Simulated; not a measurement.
System: fluoroethane, C2H5F, net charge 0, singlet state. 
Geometry from a B3LYP-D3(BJ)/def2-TZVP optimisation:
```xyz
8

C     -1.1844     0.1694     0.1999
C      0.3080     0.1938     0.4228
F      0.9625    -0.3908    -0.6677
H     -1.5420    -0.8555     0.0936
H     -1.6940     0.6258     1.0516
H     -1.4495     0.7268    -0.6992
H      0.5945    -0.3737     1.3112
H      0.6872     1.2141     0.5156
```
Charge 0, spin multiplicity 1.

Total electronic energies in hartree. Cores are frozen in the correlated levels unless marked. Spin-orbit coupling is left out. No relativistic terms. Basis-set limits of correlation are two-point, X^-3; Hartree-Fock from the larger set (for Q and 5 zeta extrapolated as (X+1)exp(-9√X)).

```tsv
level	program	energy (Eh)
HF/cc-pV5Z	unnamed code	-178.16668
B3LYP-D3(BJ)/def2-TZVPD	unnamed code + dftd3	(withheld)
PBE0/6-31G*	unnamed code	-178.85799
CAM-B3LYP/def2-TZVPD	unnamed code	(withheld)
RPA@PBE/cc-pVTZ	unnamed code	(withheld)
MP2/cc-pVTZ	unnamed code	-178.75628
SCS-MP2/aug-cc-pVTZ	unnamed code	-178.77162
CCSD(T)/CBS(aug-cc-pVTZ,aug-cc-pVQZ)	unnamed code	-178.8921
CCSD(T)/CBS(cc-pVQZ,cc-pV5Z)	unnamed code	-178.8953
```

Problem. Complete the blanks.

Solution. 
- B3LYP-D3(BJ)/def2-TZVPD, energy (Eh): -179.15001
- CAM-B3LYP/def2-TZVPD, energy (Eh): -179.06812
- RPA@PBE/cc-pVTZ, energy (Eh): -179.10337
